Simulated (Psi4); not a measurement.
**NH3 (ammonia): MP2/6-311+G(d,p) (Cholesky decomposition, density fitting for correlation, cholesky tolerance 1e-05, sweep point 7)**

What is the vertical singlet–triplet gap of NH3 (ammonia) at MP2/6-311+G** (Cholesky decomposition, density fitting for correlation, cholesky tolerance 1e-05, sweep point 7)? 

Program for the calculation: Psi4 1.11.

2 further runs of the same task are left out: 2 set aside as unsound or not needed.

**1. The molecule**

NH3 has 4 atoms, charge 0, and is taken as a singlet. As SMILES, `N`. The shape is that of a PBE0-D4/def2-TZVP optimisation.

Bond lengths: N1–H2 1.013 Å, N1–H3 1.013 Å, N1–H4 1.013 Å. Angles: H2–N1–H3 107.1°, H2–N1–H4 107.1°, H3–N1–H4 107.1°.

**2. The energy at MP2/6-311+G(d,p) (Cholesky decomposition, density fitting for correlation, cholesky tolerance 1e-05, sweep point 7)**

File job.dat:

```
memory 1600 MB

molecule {
  N     -0.13211075     0.47142998     0.20962732
  H      0.92685397    -0.57035714     1.41574502
  H     -1.67709414    -0.57058391    -0.22470733
  H      0.88235092     0.66949217    -1.40066500
  units bohr
  symmetry c1
}

set puream true
set scf_type cd
set num_frozen_docc 1
set cholesky_tolerance 1e-05

e_tot = energy("mp2/6-311+G**")
```

Started as:

```
psi4 -i job.dat -o job.out -n 1
```

job.out:

```text
[...]
  Running in c1 symmetry.
[...]
  Nuclear repulsion =   11.949539017705407
[...]
  Multiplicity = 1
[...]
  Nalpha       = 5
  Nbeta        = 5
[...]
    Number of basis functions: 40
[...]
   @RHF iter   1:   -56.12255404098557   -4.56882e-01   1.12122e-02 ADIIS/DIIS
[...]
   @RHF iter  10:   -56.21425674468766   -4.32721e-12   6.92716e-09 DIIS
[...]
    Orbital Energies [Eh]
    ---------------------
    Doubly Occupied:
       1A    -15.541683     2A     -1.143267     3A     -0.630813
       4A     -0.630810     5A     -0.427080
[...]
  @RHF Final Energy:   -56.21425674468766
   => Energetics <=
    Nuclear Repulsion Energy =             11.9495390177054066
    One-Electron Energy =                 -99.5802829016831765
    Two-Electron Energy =                  31.4164871392901119
    Total Energy =                        -56.2142567446876598
[...]
 Multipole Moments:
 ------------------------------------------------------------------------------------
     Multipole            Electronic (a.u.)      Nuclear  (a.u.)        Total (a.u.)
 ------------------------------------------------------------------------------------
 L = 1.  Multiply by 2.5417464519 to convert [e a0] to [Debye]
 Dipole X            :         -0.0389448            0.2156503            0.1767055
 Dipole Y            :          0.1389490           -0.7695439           -0.6305949
 Dipole Z            :          0.0617877           -0.3421840           -0.2803963
 Magnitude           :                                                    0.7123881
[...]
```

Run time: 3.6 s. Hardware: 1 thread of Intel Xeon at 2.70GHz, shared host; peak memory 0.2 GiB.

**3. The triplet, same level**

File job.dat:

```
memory 1600 mb

molecule {
  0 3
  N     -0.13211075     0.47142998     0.20962732
  H      0.92685397    -0.57035714     1.41574502
  H     -1.67709414    -0.57058391    -0.22470733
  H      0.88235092     0.66949217    -1.40066500
  units bohr
  symmetry c1
}

set globals {
  reference          uhf
  puream             true
  scf_type           cd
  num_frozen_docc    1
  cholesky_tolerance 1e-05
  maxiter            100
}

energy('mp2/6-311+G**')
```

Started as:

```
psi4 -i job.dat -o job.out -n 1
```

job.out:

```text
[...]
  Running in c1 symmetry.
[...]
  Nuclear repulsion =   11.949539017705407
[...]
  Multiplicity = 3
[...]
  Nalpha       = 6
  Nbeta        = 4
[...]
    Number of basis functions: 40
[...]
   @UHF iter   1:   -55.97854823319732   -3.12876e-01   5.20173e-03 DIIS/ADIIS
[...]
   @UHF iter  12:   -56.00803344471221   -8.10019e-13   5.09602e-09 DIIS
[...]
   @S^2 Observed:                2.006624868E+00
[...]
    Orbital Energies [Eh]
    ---------------------
    Alpha Occupied:
       1A    -15.750666     2A     -1.357490     3A     -0.793563
       4A     -0.793560     5A     -0.717304     6A     -0.141034
    Alpha Virtual:
       7A      0.102350     8A      0.102356     9A      0.112375
      10A      0.202870    11A      0.202885    12A      0.249590
      13A      0.565175    14A      0.565181    15A      0.720743
      16A      0.815424    17A      0.815425    18A      0.822807
      19A      0.989127    20A      1.229697    21A      1.229708
      22A      1.687200    23A      1.697135    24A      1.839007
      25A      1.839014    26A      2.080348    27A      2.080356
[...]
  @UHF Final Energy:   -56.00803344471221
   => Energetics <=
    Nuclear Repulsion Energy =             11.9495390177054066
    One-Electron Energy =                 -97.9268267291122214
    Two-Electron Energy =                  29.9692542666946053
    Total Energy =                        -56.0080334447122112
  UHF NO Occupations:
  HONO-2 :    4  A 1.9979979
  HONO-1 :    5  A 1.0000000
[...]
 Multipole Moments:
 ------------------------------------------------------------------------------------
     Multipole            Electronic (a.u.)      Nuclear  (a.u.)        Total (a.u.)
 ------------------------------------------------------------------------------------
 L = 1.  Multiply by 2.5417464519 to convert [e a0] to [Debye]
 Dipole X            :         -0.4170694            0.2156503           -0.2014192
 Dipole Y            :          1.4881774           -0.7695439            0.7186335
 Dipole Z            :          0.6617474           -0.3421840            0.3195634
 Magnitude           :                                                    0.8118649
[...]
```

Run time: 4.5 s. Hardware: 1 thread of Intel Xeon at 2.70GHz, shared host; peak memory 0.2 GiB.

**4. Results**

Level: MP2/6-311+G** (Cholesky decomposition, density fitting for correlation, cholesky tolerance 1e-05, sweep point 7), 1 core orbital frozen.

| quantity | value |
| --- | --- |
| singlet: total energy | -56.41529 Eh |
| singlet: HOMO energy (Hartree–Fock orbitals) | -11.62 eV |
| singlet: LUMO energy (Hartree–Fock orbitals) | 2.70 eV |
| singlet: HOMO–LUMO gap (Hartree–Fock orbitals) | 14.32 eV |
| singlet: correlation energy (1 core orbital frozen) | -201.0 mEh |
| triplet: total energy | -56.17355 Eh |
| triplet: HOMO energy (Hartree–Fock orbitals) (highest over α and β) | -3.84 eV |
| triplet: LUMO energy (Hartree–Fock orbitals) (lowest over α and β) | -1.04 eV |
| triplet: correlation energy (1 core orbital frozen) | -165.5 mEh |
| triplet: ⟨S²⟩ of the reference determinant | 2.007 |
| vertical energy of the triplet above the singlet | 6.578 eV |

**Reading.** At this shape the triplet lies 6.58 eV (152 kcal/mol) above the singlet.
